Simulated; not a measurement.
# singlet [HO2]+: levels of theory compared

We compute a comparison of 6 runs (CAM-B3LYP/STO-3G, r2SCAN0/STO-3G, wB97X/STO-3G, MP2/STO-3G, BCCD(T)/STO-3G, CCSDT/STO-3G) of singlet [HO2]+. 

Program for the calculation: unnamed code.

51 further runs of the same task are left out: 16 that didn't finish, 35 set aside as unsound or not needed.

**1. The system as given**

The species is [HO2]+ (3 atoms), meant as a singlet with charge +1. SMILES of the parent species: `[O]O`. Geometry: relaxed at GFN2-xTB. That shape belongs to the parent species and isn't relaxed for this state.

Bond lengths: O1–O2 1.302 Å, O2–H3 0.983 Å. Angles: O1–O2–H3 108.4°.

**2. A single-point energy at CAM-B3LYP/STO-3G (run 1)**

input.yaml

```yaml
crystal:
  periodic: [false, false, false]
  atoms:
    - {symbol: O, position_ang: [-0.366460, 0.947510, -0.094170]}
    - {symbol: O, position_ang: [-0.239810, -0.346560, -0.168450]}
    - {symbol: H, position_ang: [0.606270, -0.600950, 0.262620]}
basis:
  gaussian:
    orbitals: STO-3G
total_charge: 1
hamiltonian:
  xc: {name: CAM-B3LYP}
accuracy: high
```

Command:

```
$ dft run input.yaml --threads 1 --pin off --max-ram 2610MiB --events-out events.jsonl --progress --plain --runs-dir runs
```

Standard output:

```text
Warning: RAYON_NUM_THREADS=1 ignored (pool sized by the plan → 1); use --threads N
Functional definition: CAM-B3LYP
  name "CAM-B3LYP"
  parameter alpha = 0.19
  parameter beta = 0.46
  parameter omega = 0.33/bohr
  parameter ac = 0.81
  exchange = (1 - alpha - beta)*b88_x + beta*b88_x_sr(omega) + alpha*exact_x + beta*exact_x_lr(omega)
  correlation = (1 - ac)*vwn5_c + ac*lyp_c
168 factors; integrals over basis functions are off by at most 3.9e-8 eV
96 factors; integrals over basis functions are off by at most 7.7e-10 eV
mean field evaluation 1: about -4038.3149 eV, gradient 1.2e1 eV
mean field evaluation 2: about -4037.9310 eV, gradient 1.8e1 eV
mean field evaluation 4: about -4038.7843 eV, gradient 1.6e-1 eV
mean field evaluation 8: about -4038.7675 eV, gradient 4.5e-3 eV
mean field evaluation 16: about -4038.7675 eV, gradient 6.4e-8 eV
mean field -4038.76750152 eV, -148.4219681058 hartree, gradient 6.1e-8 eV, S^2 0.000000; 0 other end points of the search recorded, 0 dependent functions left out
reference -4038.76750951 eV, -148.4219683995 hartree; 8, 8 occupied and 3, 3 virtual orbitals, 168 factors
Total energy: -4038.76750951 eV, -148.4219683995 hartree
```

It took 0.46 s on 1 thread of Arm Neoverse V2, shared host.

**3. The energy at r2SCAN0/STO-3G (run 2)**

in.yaml

```yaml
crystal:
  periodic: [false, false, false]
  atoms:
    - symbol: O
      position_ang: [-0.366460, 0.947510, -0.094170]
    - symbol: O
      position_ang: [-0.239810, -0.346560, -0.168450]
    - symbol: H
      position_ang: [0.606270, -0.600950, 0.262620]
basis:
  gaussian:
    orbitals: STO-3G
total_charge: 1
hamiltonian:
  xc: {name: r2SCAN0}
accuracy: high
```

Command:

```
$ dft run in.yaml --threads 1 --pin off --max-ram 2610MiB --events-out events.jsonl --progress --plain --runs-dir runs
```

Standard output:

```text
Warning: RAYON_NUM_THREADS=1 ignored (pool sized by the plan → 1); use --threads N
Functional definition: r2SCAN0
  name "r2SCAN0"
  parameter a = 0.25
  parameter k0 = 0.174
  parameter k1 = 0.065
  parameter a1 = 4.9479
  exchange = (1 - a)*r2scan_x(k0 = k0, k1 = k1, a1 = a1) + a*exact_x
  correlation = r2scan_c
168 factors; integrals over basis functions are off by at most 3.9e-8 eV
mean field evaluation 1: about -4038.3078 eV, gradient 1.0e1 eV
mean field evaluation 2: about -4037.5075 eV, gradient 2.1e1 eV
mean field evaluation 4: about -4038.6613 eV, gradient 2.3e-1 eV
mean field evaluation 8: about -4038.6487 eV, gradient 1.2e-3 eV
mean field evaluation 16: about -4038.6487 eV, gradient 5.9e-8 eV
mean field -4038.64874448 eV, -148.4176038652 hartree, gradient 8.1e-8 eV, S^2 0.000000; 0 other end points of the search recorded, 0 dependent functions left out
reference -4038.64874463 eV, -148.4176038709 hartree; 8, 8 occupied and 3, 3 virtual orbitals, 168 factors
Total energy: -4038.64874463 eV, -148.4176038709 hartree
```

Wall time 0.97 s (1 thread of Arm Neoverse V2, shared host); peak memory 0.097 GiB.

Runs 3 to 5 aren't shown in full; the table further down has their settings and results.

**4. The energy at CCSDT/STO-3G (run 6)**

run.yaml

```yaml
crystal:
  periodic: [false, false, false]
  atoms:
    - {symbol: O, position_ang: [-0.366460, 0.947510, -0.094170]}
    - {symbol: O, position_ang: [-0.239810, -0.346560, -0.168450]}
    - {symbol: H, position_ang: [0.606270, -0.600950, 0.262620]}
basis:
  gaussian: {orbitals: STO-3G}
accuracy: high
scf: {omitted_lower_state_checks: [cluster_reference, increment]}
correlation: {method: ccsdt, frozen_orbitals: {H: 0, O: 1}}
total_charge: 1
```

Command:

```
$ dft run run.yaml --threads 1 --pin off --max-ram 2610MiB --events-out events.jsonl --progress --plain --runs-dir runs
```

Standard output:

```text
Warning: RAYON_NUM_THREADS=1 ignored (pool sized by the plan → 1); use --threads N
[... 13 lines left out ...]
2 core orbitals not correlated: weight in the atoms' cores, before any rotation towards them, 1.000 or more for the frozen orbitals, at most 0.000 for the correlated occupied ones
[... 33 lines left out ...]
Total energy: -4027.15485957 eV, -147.9952113855 hartree
Checks for a lower state left out: cluster_reference, increment
```

Run time: 0.22 s. Hardware: 1 thread of Arm Neoverse V2, shared host.

**5. All runs side by side**

```csv
run,level,frozen core orbitals,energy (Eh),wall time
1,CAM-B3LYP/STO-3G,–,-148.421968,0.46 s
2,r2SCAN0/STO-3G,–,-148.417604,0.97 s
3,wB97X/STO-3G,–,-148.474191,1.7 s
4,MP2/STO-3G,2,-147.963506,0.1 s
5,BCCD(T)/STO-3G,2,-147.992579,0.16 s
6,CCSDT/STO-3G,2,-147.995211,0.22 s
```

**6. Outcome**

```
                                          quantity          value
                               run 6: total energy  -147.99521 Eh
run 6: correlation energy (2 core orbitals frozen)     -183.4 mEh
                              run 6: T1 diagnostic          0.041
```

In words: Totals of different functionals can't be ranked against each other. In runs 4, 5, 6 the log says that unrestricted orbitals would lower the reference, so the values rest on an unstable closed-shell determinant (other closed-shell runs at this shape may share the fault). In runs 1, 2, 3, 4, 5, 6 the basis is minimal, so the values are rough. All runs together took 3.6 s, the longest 1.7 s.
